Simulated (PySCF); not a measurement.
Isomers of C4H6. Isolated molecules, 0 K electronic values unless said otherwise. Strings in code marks are SMILES.

The HOMO–LUMO gap from two functionals at the same geometries (CAM-B3LYP-D3(BJ)/def2-TZVP), both in PySCF: PBE-D3(BJ)/def2-TZVP and CAM-B3LYP-D3(BJ)/def2-TZVP. 

| species | PBE-D3(BJ)/def2-TZVP (eV) | CAM-B3LYP-D3(BJ)/def2-TZVP (eV) |
|---|---|---|
| `C#CCC` | 6.54 | 10.91 |
| `C1[C@H]2C[C@@H]12` | 6.83 | 11.02 |
| `C=C1CC1` | 5.46 | 10.07 |

Over these rows, drawn at random from the members with no instability flagged (it was tested for open shells, ions and some series alone), PBE minus CAM-B3LYP-D3(BJ): mean -4.39 eV, from -4.61 eV to -4.19 eV.
